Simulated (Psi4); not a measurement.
Pair of molecules, SMILES O with SMILES FCl (the first has 3 atoms); geometry from B3LYP-D3(BJ)/def2-TZVP, rigid monomers moved along the line of their centres of mass till O1···Cl5 is 4.41 Å.
(charge 0, multiplicity 1):
| atom | x (Å) | y (Å) | z (Å) |
|---|---|---|---|
| O | -0.3291 | 0.4642 | 0.0271 |
| H | -0.7149 | -0.3333 | -0.3545 |
| H | 0.5468 | 0.5502 | -0.3677 |
| F | 0.7039 | -0.9250 | 5.8529 |
| Cl | 0.4005 | -0.5151 | 4.2626 |

These are SAPT0/jun-cc-pV(D+d)Z run with Psi4 values and carry that method's errors.

Give the four SAPT terms and the total, and say what mostly holds the pair together.

electrostatics -0.93, exchange 0.01, induction -0.03, dispersion -0.07, total -1.02 kcal/mol; the largest attraction is electrostatics.
